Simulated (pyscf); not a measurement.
H₃C–InH–OH (SMILES [CH3][InH][OH]) + H₂ (SMILES [H][H]) → H₃C–InH₂ (SMILES [CH3][InH2]) + H₂O (SMILES O), a four-centre exchange (singlet surface; In–O, H–H broken, H–In, H–O formed). Structures and frequencies: ωB97X-D3(BJ)/def2-SVP in PySCF. Energies in kJ/mol from the separated reactants.

Small-basis levels: PySCF, no dispersion term, spherical d functions. AM1 to PM7: differences of heats of formation from MOPAC, which are fitted to 298 K values and so differ in kind from electronic energies by zero-point and thermal terms. GFN2-xTB: tblite. Cost: rough CPU time at the saddle relative to B3LYP/6-31G*+LANL2DZ, from one job on a shared machine.

```
level                    barrier  reaction energy        cost
-----------------------  -------  ---------------  ----------
HF/6-31G*+LANL2DZ          125.4            +35.2         0.1
MP2/6-31G*+LANL2DZ         112.1            +85.2         0.1
PBE/6-31G*+LANL2DZ          67.0            +72.6           1
B3LYP/LANL2DZ               85.2            +85.4         0.8
M06-2X/6-31G*+LANL2DZ       83.8            +64.2           2
B3LYP/6-311+G**+LANL2DZ     80.6            +46.8           2
PBE/def2-SVP                   …            +32.2           3
B3LYP/def2-SVP              60.0            +26.5           2
GFN2-xTB                    65.3            +33.2           –
AM1                         69.1           -101.9           –
PM3                        147.3            +30.0           –
PM7                            …           +186.1           –
ωB97M-D3(BJ)/def2-TZVP         …            +23.3           –
```

Problem. What belongs in the gaps?

Solution. 
- PBE/def2-SVP, barrier: 41.5
- PM7, barrier: 177.5
- ωB97M-D3(BJ)/def2-TZVP, barrier: 72.8

Against the last row the barrier runs from -31.3 (PBE/def2-SVP) to +104.7 kJ/mol (PM7). At PBE/6-31G*+LANL2DZ, PM7 and, barely, B3LYP/LANL2DZ this geometry lies under one side, so the entry may be no barrier of that level: it is a single point on another level's saddle. ωB97M-D3(BJ)/def2-TZVP has limits of its own. On the product side the descent ends in an adduct with a In–O contact, 57.3 kJ/mol under the separated species and 97.9 kJ/mol under the saddle at ωB97X-D3(BJ)/def2-TZVP. What is counted as broken (In–O) persists as a longer contact in the product adduct; parting that adduct is a step of its own. At the saddle there is also a short H–In contact that neither side keeps. One saddle was located; it need not be the lowest between these sides. In the def2 sets elements past Kr carry core potentials, without spin-orbit coupling.
